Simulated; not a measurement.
**Relative stability**

Two relaxed structures of C₄H₃N, closed shell (PBE0-D4/def2-TZVP; forces vanish, vibrations not checked).

A:

```csv
atom,x (Å),y (Å),z (Å)
C1,1.3341,1.5499,1.3086
C2,0.0217,-0.0959,-0.0069
N3,0.5958,0.8124,0.6126
C4,-0.2158,-0.8842,-1.1818
C5,-0.9652,-1.1303,-0.1267
H6,0.9581,2.5919,1.2850
H7,0.0290,-1.1285,-2.2034
H8,-1.7578,-1.7153,0.3124
```

B:

```
8
angstrom
C 0.6135 2.2642 1.4077
C 0.3614 1.1620 0.7593
N -0.2865 -1.2913 -1.7877
C -0.0375 0.1972 0.0630
C -0.4714 -0.9632 -0.5676
H 1.5325 2.4133 1.9719
H -0.7194 -2.1932 -1.9681
H -1.0227 -1.5792 0.1648
```

Program: an electronic-structure code. Basis: def2-TZVPP. Cores are frozen in the correlated methods. B3LYP uses VWN-RPA correlation.

(1) Which structure is lower at CCSD(T), and by how much? (To be estimated.)

(2) Do the other methods give the same order? (A judgement: the text doesn't fix the answer.)

No T1 diagnostic of these runs exceeds 0.024. The restricted Hartree–Fock reference is unstable towards an unrestricted one at one or more of these structures.

Results:

(1) By the calculation: B, by 0.059 eV (electronic energy, against the other). By their contacts, A is C₄H₃N ([CH][N][C]1[CH][CH]1) and B is C₄H₃N ([CH][C][C][CH][NH]).

(2) Computed: Not all: PBE-D4, PBE0-D4, wB97M-V, MP2 give the other order.

| method | E(B) − E(A) (eV) |
| --- | --- |
| PBE-D4 | 0.040 |
| r2SCAN-D4 | -0.070 |
| PBE0-D4 | 0.143 |
| B3LYP-D4 | -0.146 |
| wB97M-V | 0.018 |
| HF | -0.278 |
| MP2 | 0.077 |
| CCSD | -0.039 |
| CCSD(T) | -0.059 |

Labels in which every atom is bracketed show which atoms are joined, not bond orders.

For scale, one of the runs: CCSD(T)/def2-TZVPP, 197 basis functions, launched by `dft run in.yaml --threads 2 --pin off --events-out ev --progress --plain --max-ram 4352MiB`. Time: 97 s of wall clock on 2 CPU threads of an Intel Xeon Platinum 8259CL; the host was shared. Peak host memory: 2.5 GiB.
